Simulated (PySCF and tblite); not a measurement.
C4H9NO, numbered as in [CH3:1][CH2:2][NH:3][C:4]([CH3:5])=[O:6].

Level: B3LYP-D3(BJ)/def2-TZVP (IEF-PCM, chloroform)//PBE0-D3(BJ)/def2-SVP, thermal terms from GFN2-xTB, symmetry numbers and mirror pairs counted. Conformers within 3 kcal/mol (GFN2-xTB free energy) were kept, 8 at most. GIAO shieldings: WP04/pcSseg-1 (IEF-PCM, chloroform). Shifts are against TMS (¹H), TMS (¹³C), NH3 (¹⁵N) at the same level. Codes: tblite and PySCF.

Torsions listed: C1–C2–N3–C4, C2–N3–C4–O6. Of a mirror pair one member is shown.

| conformer | shape | weight % | dipole D |
| --- | --- | --- | --- |
| 1 | 92°, 4° | 100.0 | 4.67 |

Problem. How do the computed shifts compare with measured ones?

Solution. 
| nucleus | signal | leading conformer | average | measured | medium |
| --- | --- | --- | --- | --- | --- |
| ¹H | H1 | 1.03 | 1.03 | 1.14 | not stated per compound (mostly CDCl3 or CCl4) |
| ¹H | H2 | 3.09 | 3.09 | 3.26 | not stated per compound (mostly CDCl3 or CCl4) |
| ¹³C | C1 | 19.2 | 19.2 | 14.6 | not stated per compound (mostly CDCl3 or CCl4) |
| ¹³C | C2 | 38.7 | 38.7 | 34.4 | not stated per compound (mostly CDCl3 or CCl4) |

Measured values: Pretsch, Buehlmann, Badertscher, Structure Determination of Organic Compounds, 4th ed. (2009). Mean difference for ¹H: -0.14 ppm, scatter 0.03 ppm. Mean difference for ¹³C: 4.45 ppm, scatter 0.15 ppm. The computed shifts are unscaled and lack vibrational corrections.


¹⁵N shifts are against a computed isolated NH3 molecule, about 20 ppm from the liquid.

The calculation behind this (15 atoms in its input) needed 83 s of wall time on one thread of Arm Neoverse V1. The host was shared with other jobs, which can slow a run.
